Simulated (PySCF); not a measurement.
Gas-phase reaction: 3 Al(CH3)Cl2 + C3H6 (cyclic) → 3 AlH3 + 3 t-C2H2Cl2

Energies from PySCF, thermal terms from the rigid-rotor harmonic-oscillator model, ideal gas at 1 bar. † marks an energy on the PBE0/def2-TZVP geometry and frequencies. CCSD(T) freezes the core. All species are closed-shell singlets. B3LYP is the form with VWN-RPA correlation. Methyl groups turn as free rotors in Al(CH3)Cl2. Al(CH3)Cl2, AlH3: computed as isolated molecules; such fragments, hydroxides, amides, oligomers or adducts are transient or little studied in the gas. CCSD(T) isn't extrapolated to the basis-set limit; its ΔH°(298 K) is 1602.2 kJ in def2-SVP and 1612.1 kJ in def2-TZVPP. The harmonic model lacks anharmonicity and excited electronic states, which grow with temperature; levels with a mode under 35 cm⁻¹ are left out.

ΔH° and ΔS° at 298 K: B3LYP/def2-TZVP† 1560 kJ, 253 J/K; BLYP/def2-TZVP† 1488 kJ, 253 J/K; CCSD(T)/def2-SVP† 1602 kJ, 253 J/K.

Problem. With the heat capacities included, give log10 K (1 bar) at 600, 800, 1600, 1800, 2500 K from B3LYP/def2-TZVP†, BLYP/def2-TZVP†, CCSD(T)/def2-SVP†.

Solution. 
```
T (K)  B3LYP/def2-TZVP†  BLYP/def2-TZVP†  CCSD(T)/def2-SVP†
-----  ----------------  ---------------  -----------------
600              -122.4           -116.1             -126.1
800               -88.3            -83.6              -91.1
1600              -37.0            -34.6              -38.4
1800              -31.3            -29.2              -32.5
2500              -18.5            -17.0              -19.4
```
